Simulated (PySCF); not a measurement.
One formula, C5H5N, several structures.

PySCF, CAM-B3LYP/def2-SVPD, density fitting, gas phase; each molecule at its own PBE0-D3(BJ)/def2-SVP geometry, one conformer. Singlet excitations by full TDDFT with frozen cores, triplets by Tamm–Dancoff TDDFT and ionisation energies by ΔSCF, from the lowest of the holes tried. 

Torsions of the conformers computed, which needn't be the lowest (atom-mapped SMILES):
- `[CH:1]#[C:2][C:3]#[C:4][CH2:5][NH2:6]`: H–N6–C5–C4 180°, H–N6–C5–C4 63°
- `[H]/[N:6]=[CH:5]/[CH:4]=[CH:3]\[C:2]#[CH:1]`: C3–C4–C5–N6 180°
- `[H]/[N:6]=[CH:5]\[C:3]([C:2]#[CH:1])=[CH2:4]`: C2–C3–C5–N6 0°
- `[CH:1]#[C:2][CH2:3][CH2:4][C:5]#[N:6]`: C2–C3–C4–C5 180°
- `[CH2:1]=[CH:2]/[CH:3]=[CH:4]\[C:5]#[N:6]`: C1–C2–C3–C4 180°

Reference: `C#CC#CCN`, with HOMO energy -8.34 eV, LUMO energy 0.31 eV, lowest singlet excitation 4.59 eV, lowest triplet excitation 3.79 eV, mean polarisability 73.7 au, dipole moment 1.91 D and vertical ionisation energy 9.19 eV.

Changes against it:

```tsv
molecule	Δ electronic energy (kcal/mol)	Δ HOMO energy (eV)	Δ LUMO energy (eV)	Δ lowest singlet excitation (eV)	Δ lowest triplet excitation (eV)	Δ mean polarisability (au)	Δ dipole moment (D)	Δ vertical ionisation energy (eV)
[H]/N=C\C(=C)C#C	-18.4	-0.46	-1.08	+0.18	-0.66	-5.2	+0.80	+0.44
N#C[C@]12C[C@H]1C2	-28.4	-0.70	+0.85	+1.90	+1.60	-14.9	+2.29	+0.70
C#CCCC#N	-32.6	-1.32	+0.55	+1.89	+1.55	-12.3	+1.68	+1.56
C=C/C=C\C#N	-51.4	-0.31	-1.45	+0.62	-1.01	-1.9	+2.47	+0.26
N#CC1=CCC1	-42.5	-0.77	-0.66	+1.42	-0.27	-11.4	+2.64	+0.78
```

Rows whose labels were lost:

```tsv
row	Δ electronic energy (kcal/mol)	Δ HOMO energy (eV)	Δ LUMO energy (eV)	Δ lowest singlet excitation (eV)	Δ lowest triplet excitation (eV)	Δ mean polarisability (au)	Δ dipole moment (D)	Δ vertical ionisation energy (eV)
P	-20.1	-0.11	-1.26	-0.14	-0.95	-0.5	+0.06	+0.06
Q	-26.3	-1.28	+0.84	+2.76	+2.36	-17.4	+2.92	+1.27
R	-35.0	-0.90	+0.60	+1.87	+1.57	-11.2	+2.34	+1.02
```

Task: Which row belongs to which of `[H]/N=C/C=C\C#C`, `CC#CCC#N` and `N#C[C@H]1[C@H]2C[C@@H]12`?

Result: P = `[H]/N=C/C=C\C#C`, Q = `N#C[C@H]1[C@H]2C[C@@H]12` and R = `CC#CCC#N`. P and Q are told apart most clearly by the lowest triplet excitation (-0.95 against +2.36 eV); P and R are told apart most clearly by the lowest triplet excitation (-0.95 against +1.57 eV); Q and R are told apart most clearly by the lowest singlet excitation (+2.76 against +1.87 eV); R comes close to the labelled row of `N#C[C@]12C[C@H]1C2` in every column.

Task: Fit a straight line for the change of the LUMO energy against that of the lowest triplet excitation over the labelled rows, and test it on P, Q and R.

Result: Over the 5 labelled rows the slope is 0.807 eV/eV, the intercept -0.55 eV, r = 0.99 and the standard error 0.13 eV. P: predicted -1.32, computed -1.26 eV; Q: predicted +1.35, computed +0.84 eV; R: predicted +0.71, computed +0.60 eV. The mean miss is 0.23 eV, against 1 eV for guessing the labelled rows' mean: the line carries over to these rows.

Timing: 9 timed runs behind this (TDDFT CAM-B3LYP/def2-SVPD; inputs of 11 atoms) took 24 s to 3 min of wall time each (median 50 s), on one thread of AMD EPYC 9R45 (where recorded). Some hosts were shared with other jobs, which can slow a run.
